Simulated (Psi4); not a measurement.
# PBE/cc-pVDZ run of C2H6Si (SMILES CC[SiH])

Aim: the vertical singlet–triplet gap of C2H6Si at PBE/cc-pVDZ, from 2 runs. 

The calculation is run with Psi4 1.11.

2 further runs of the same task are left out: 2 set aside as unsound or not needed.

## 1. The molecule

C2H6Si has 9 atoms, charge 0, and is taken as a singlet. SMILES: `CC[SiH]`. The shape is that of a PBE0-D4/def2-TZVP optimisation. This is one conformer, not always the lowest.

Bond lengths: C1–C2 1.523 Å, C2–Si3 1.891 Å, C1–H4 1.094 Å, C1–H5 1.093 Å, C1–H6 1.092 Å, C2–H7 1.095 Å, C2–H8 1.111 Å, Si3–H9 1.532 Å. Some angles: C1–C2–Si3 121.0°, C1–C2–H7 111.7°, C1–C2–H8 109.8°, Si3–C2–H7 110.3°, Si3–C2–H8 97.9°, C2–C1–H4 112.0°, C2–C1–H5 111.1°, C2–C1–H6 111.0°, C2–Si3–H9 94.7°, H7–C2–H8 104.1°.

## 2. The energy at PBE/cc-pVDZ

Contents of c2h6si.inp:

```
memory 2200 mb

molecule {
  0 1
  C     -0.593600     0.495600    -0.562700
  C      0.423400    -0.563800    -0.158900
  Si     1.475100    -0.358700     1.398700
  H     -1.208900     0.173100    -1.407700
  H     -0.098000     1.423000    -0.860500
  H     -1.258400     0.736300     0.269500
  H      1.051000    -0.864800    -1.004300
  H     -0.103000    -1.497700     0.133400
  H      0.401100     0.410600     2.175300
  units angstrom
  symmetry c1
}

set basis cc-pVDZ
set reference rks
set puream true
set e_convergence 1e-09
set d_convergence 1e-08
set scf_type pk
set dft_radial_points 99
set dft_spherical_points 590

e, wfn = energy('pbe', return_wfn=True)
oeprop(wfn, 'WIBERG_LOWDIN_INDICES', 'MAYER_INDICES', 'QUADRUPOLE')
```

Launch:

```bash
$ psi4 -i c2h6si.inp -o c2h6si.out -n 1
```

c2h6si.out:

```text
[...]
  Running in c1 symmetry.
[...]
  Nuclear repulsion =   95.800476581944153
[...]
  Multiplicity = 1
[...]
  Nalpha       = 16
  Nbeta        = 16
[...]
    Number of basis functions: 76
[...]
   @RKS iter   1:  -368.51624224209542   -5.14859e-02   1.17868e-02 DIIS/ADIIS
[...]
   @RKS iter  13:  -368.97283936741132   -3.63798e-12   2.92551e-09 DIIS
[...]
    Orbital Energies [Eh]
    ---------------------
    Doubly Occupied:
       1A    -65.429591     2A     -9.892779     3A     -9.892532
       4A     -5.058119     5A     -3.477260     6A     -3.467442
       7A     -3.463811     8A     -0.690356     9A     -0.564614
      10A     -0.432450    11A     -0.396293    12A     -0.359455
      13A     -0.335103    14A     -0.309287    15A     -0.257252
      16A     -0.187193
[...]
  @RKS Final Energy:  -368.97283936741132
   => Energetics <=
    Nuclear Repulsion Energy =             95.8004765819441531
    One-Electron Energy =                -697.1705171801688721
    Two-Electron Energy =                 266.0700321433286035
    DFT Exchange-Correlation Energy =     -33.6728309125152094
    Empirical Dispersion Energy =           0.0000000000000000
    VV10 Nonlocal Energy =                  0.0000000000000000
    Total Energy =                       -368.9728393674113249
[...]
 Multipole Moments:
 ------------------------------------------------------------------------------------
     Multipole            Electronic (a.u.)      Nuclear  (a.u.)        Total (a.u.)
 ------------------------------------------------------------------------------------
 L = 1.  Multiply by 2.5417464519 to convert [e a0] to [Debye]
 Dipole X            :          4.4498209           -4.8060404           -0.3562195
 Dipole Y            :         -1.3735164            1.3678035           -0.0057130
 Dipole Z            :          3.1233513           -3.5177048           -0.3943534
 Magnitude           :                                                    0.5314505
 L = 2.  Multiply by 1.3450342976 to convert [e a0^2] to [Debye ang]
 Quadrupole XX       :       -121.3255942           98.5234589          -22.8021352
 Quadrupole XY       :         35.9643184          -34.3592396            1.6050788
[...]
```

Wall time 19 s (1 thread of Intel Xeon Platinum 8488C (Sapphire Rapids), shared host); peak memory 1.5 GiB.

## 3. The triplet

Contents of job.in:

```
memory 2200 mb

molecule system {
  0 3
  C
  C 1 1.523047
  Si 2 1.89057 1 120.95915
  H 1 1.093904 2 112.04433 3 -172.59996
  H 1 1.092875 4 107.14328 2 122.07413
  H 1 1.091995 5 107.25916 4 -115.90627
  H 2 1.095073 1 111.66655 6 176.02015
  H 2 1.111173 7 104.09712 1 118.34492
  H 3 1.532451 2 94.70986 7 164.89204
  symmetry c1
  no_reorient
  no_com
}

set globals {
  reference            uks
  puream               true
  e_convergence        1e-09
  d_convergence        1e-08
  scf_type             pk
  dft_radial_points    99
  dft_spherical_points 590
  maxiter              100
}

result, w = energy("pbe/cc-pVDZ", return_wfn=True)
oeprop(w, "MULLIKEN_CHARGES", "WIBERG_LOWDIN_INDICES", "MAYER_INDICES", title="PBE")
print_variables()
```

Launch:

```bash
$ psi4 -i job.in -o job.out -n 1
```

job.out:

```text
[...]
  Running in c1 symmetry.
[...]
  Nuclear repulsion =   95.800479022826323
[...]
  Multiplicity = 3
[...]
  Nalpha       = 17
  Nbeta        = 15
[...]
    Number of basis functions: 76
[...]
   @UKS iter   1:  -368.46158077687937    3.17546e-03   1.18506e-02 ADIIS/DIIS
[...]
   @UKS iter  14:  -368.92986984144790   -5.40012e-12   3.79444e-09 DIIS
[...]
   @S^2 Observed:                2.002512268E+00
[...]
    Orbital Energies [Eh]
    ---------------------
    Alpha Occupied:
       1A    -65.431991     2A     -9.903588     3A     -9.899377
       4A     -5.063101     5A     -3.476624     6A     -3.475837
       7A     -3.472690     8A     -0.695609     9A     -0.569005
      10A     -0.445130    11A     -0.398283    12A     -0.370434
      13A     -0.340754    14A     -0.311149    15A     -0.267817
      16A     -0.231353    17A     -0.144242
    Alpha Virtual:
      18A     -0.005583    19A      0.043156    20A      0.062343
      21A      0.087010    22A      0.091212    23A      0.119543
      24A      0.125696    25A      0.169709    26A      0.243366
[...]
  @UKS Final Energy:  -368.92986984144790
   => Energetics <=
    Nuclear Repulsion Energy =             95.8004790228263232
    One-Electron Energy =                -697.0062037317211434
    Two-Electron Energy =                 265.9494715244438225
    DFT Exchange-Correlation Energy =     -33.6736166569968347
    Empirical Dispersion Energy =           0.0000000000000000
    VV10 Nonlocal Energy =                  0.0000000000000000
    Total Energy =                       -368.9298698414478963
[...]
 Multipole Moments:
 ------------------------------------------------------------------------------------
     Multipole            Electronic (a.u.)      Nuclear  (a.u.)        Total (a.u.)
 ------------------------------------------------------------------------------------
 L = 1.  Multiply by 2.5417464519 to convert [e a0] to [Debye]
 Dipole X            :         -0.8725747            0.8462944           -0.0262803
 Dipole Y            :         -2.8365102            3.2689215            0.4324114
 Dipole Z            :          4.9958591           -5.0932398           -0.0973808
 Magnitude           :                                                    0.4440194
[...]
  Mulliken Charges: (a.u.)
   Center  Symbol    Alpha    Beta     Spin     Total
       1     C     3.03028  3.01032  0.01996 -0.04060
       2     C     3.12254  3.04669  0.07585 -0.16923
       3    SI     7.90815  6.09552  1.81263 -0.00366
       4     H     0.48938  0.46932  0.02005  0.04130
       5     H     0.47986  0.47637  0.00348  0.04377
       6     H     0.47898  0.48022 -0.00123  0.04080
       7     H     0.47780  0.47967 -0.00186  0.04253
       8     H     0.47470  0.45747  0.01723  0.06783
       9     H     0.53831  0.48442  0.05389 -0.02273
   Total alpha = 17.00000, Total beta = 15.00000, Total charge = -0.00000
[...]
```

Wall time 29 s (1 thread of Intel Xeon Platinum 8488C (Sapphire Rapids), shared host); peak memory 1.5 GiB.

## 4. Summary of results

Level: PBE/cc-pVDZ.

```
                                        quantity          value
                           singlet: total energy  -368.97284 Eh
                          singlet: dipole moment         1.35 D
                            singlet: HOMO energy       -5.09 eV
                            singlet: LUMO energy       -3.28 eV
                          singlet: HOMO–LUMO gap        1.82 eV
                           triplet: total energy  -368.92987 Eh
                          triplet: dipole moment         1.13 D
     triplet: HOMO energy (highest over α and β)       -3.93 eV
                                   triplet: ⟨S²⟩          2.003
vertical energy of the triplet above the singlet       1.169 eV
```

At this shape the triplet lies 1.17 eV (27 kcal/mol) above the singlet.
